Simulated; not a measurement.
How the width of the whole s-p valence band of zinc-blende BAs moves with the method

No measured band width is given here for comparison.

| level (code) | value (eV) | cell (Å³/atom) |
|---|---|---|
| LDA | 15.39 | 13.63 |
| PBE | 15.40 | 13.63 |
| PBEsol | 15.44 | 13.63 |
| revPBE | 15.09 | 14.11 |
| RPBE | 15.41 | 13.63 |
| PBE-D3(BJ) | 15.48 | 13.52 |
| rVV10 | 15.06 | 14.13 |
| r²SCAN+rVV10 | 16.19 | 13.61 |
| dielectric-dependent PBE hybrid | 16.09 | 13.63 |
| PBE0 | 17.07 | 13.63 |
| r²SCANh | 16.75 | 13.60 |
| Hartree–Fock | 21.49 | 13.63 |

Widths are read from band energies on the run's k points.  The dielectric-dependent PBE hybrid took an exact-exchange fraction of 0.102 (1/ε∞ as computed). Values are at the measured cell; revPBE at the level's own equilibrium cell; PBE-D3(BJ) at the level's own relaxed cell; rVV10 at the level's own equilibrium cell; r²SCAN+rVV10 at the level's own relaxed cell; r²SCANh at the level's own equilibrium cell. Cutoffs and k meshes differ between the levels. The program's density-functional and Hartree–Fock values are scalar-relativistic unless marked +SOC, with PAW data made under PBE.

The program is an electronic-structure code.
